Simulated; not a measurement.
Input file:

```yaml
crystal:
  periodic: [false, false, false]
  atoms:
    - {symbol: Ge, position_ang: [0.044695, -0.030625, 0.725313]}
    - {symbol: Al, position_ang: [-0.120179, 0.095582, -1.851482]}
    - {symbol: H, position_ang: [-0.043559, 1.200616, -0.440291]}
    - {symbol: H, position_ang: [0.039550, -1.552165, -2.269106]}
basis:
  gaussian: {orbitals: cc-pVDZ}
magnetization: {spin_polarized: false, initial_magnetization: 3}
hamiltonian: {xc: hf}
scf: {lower_state_search: full}
charge: 1
output: {forces: true, orbitals: {seedname: orbitals}}
```

```sh
$ dft run in.yaml --threads 1 --pin off --events-out ev --progress --plain --max-ram 2393MiB
```

Task: How does this run end?

Result: Refused. The input was made wrong on purpose (unknown input key), so the run isn't a sound calculation of what was asked.
```
Error: YAML parse error: error: line 13 column 1: unknown field `charge`, expected one of crystal, accuracy, basis, kpoints, hamiltonian, magnetization, projection, total_charge, correlation, batch, efield, external_charges, scf, relax, neb, saddle, md, ramp, phonons, dielectric, real_time, elastic, magnetic_configurations, gw, evaluate, workflow, output, checkpoint, execution
  --> <input>:13:1
   |
11 | hamiltonian: {xc: hf}
12 | scf: {lower_state_search: full}
13 | charge: 1
   | ^ unknown field `charge`, expected one of crystal, accuracy, basis, kpoints, hamiltonian, magnetization, projection, total_charge, correlation, batch, efield, external_charges, scf, relax, neb, saddle, md, ramp, phonons, dielectric, real_time, elastic, magnetic_configurations, gw, evaluate, workflow, output, checkpoint, execution
14 | output: {forces: true, orbitals: {seedname: orbitals}}
   |
```

Cost: the run behind this (4 atoms in its input) lasted 0.03 s of wall time on one thread of Arm Neoverse V1. The host was shared with other jobs. The program was a development build.
